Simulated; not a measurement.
Molecule: butyl(dimethyl)borane, C6H15B (charge 0, singlet). 
Coordinates optimised at B3LYP-D3(BJ)/def2-TZVP:
SMILES: CCCCB(C)C
```xyz
22

C      3.3142     0.2395    -0.6351
C      2.2240    -0.2306     0.3233
C      0.8138     0.0768    -0.1779
C     -0.2967    -0.3983     0.7848
B     -1.7067    -0.0412     0.1831
C     -2.2161     1.4448     0.1844
C     -2.5857    -1.1684    -0.4664
H      3.2133    -0.2409    -1.6115
H      4.3101     0.0082    -0.2526
H      3.2607     1.3196    -0.7923
H      2.3631     0.2404     1.3016
H      2.3168    -1.3086     0.4883
H      0.7209     1.1552    -0.3431
H      0.6775    -0.3925    -1.1590
H     -0.1739    -1.4726     0.9566
H     -0.1462     0.1044     1.7475
H     -1.6305     2.1370     0.7920
H     -3.2653     1.5075     0.4913
H     -2.2020     1.8158    -0.8491
H     -3.4003    -0.8155    -1.1018
H     -3.0426    -1.7350     0.3577
H     -1.9890    -1.8993    -1.0201
```


Property: enthalpy of formation at 298 K (from the atomisation energy, B3LYP-D3(BJ)/def2-TZVP harmonic zero-point and thermal terms from the program, and the atoms' enthalpies of formation in the G2/97 table, which holds older values for B and Si; no spin-orbit terms, and no core term in the frozen-core levels), in kcal/mol. Correlated levels leave the core frozen unless marked. Open shells are spin-unrestricted. Spin-orbit coupling is left out. No relativistic terms. The coupled-cluster limit lacks core correlation, which all-electron functionals hold. Basis-set limits of correlation are two-point, X^-3; Hartree-Fock from the larger set. The bracket is a focal-point correction in the basis named.

```csv
level,program,enthalpy of formation at 298 K (kcal/mol),minus last row
HF/STO-3G,unnamed code,1.9,37.2
revPBE/def2-TZVPD,unnamed code,5.1,40.4
r2SCAN/def2-TZVPD,unnamed code,-39.8,-4.5
BHLYP/def2-TZVPD,unnamed code,10.1,45.4
r2SCAN0/def2-TZVPD,unnamed code,-25.4,9.9
MP2/aug-cc-pVTZ,unnamed code,-17.0,18.3
"RI-MP2/CBS(cc-pVTZ,cc-pVQZ)",unnamed code,-51.6,-16.3
SCS-MP2/6-31G,unnamed code,212.2,247.5
CCSD/cc-pVDZ,unnamed code,113.2,148.5
"RI-MP2/CBS(cc-pVTZ,cc-pVQZ)+[CCSD(T)-MP2]/cc-pVTZ",unnamed code,-35.3,0.0
```
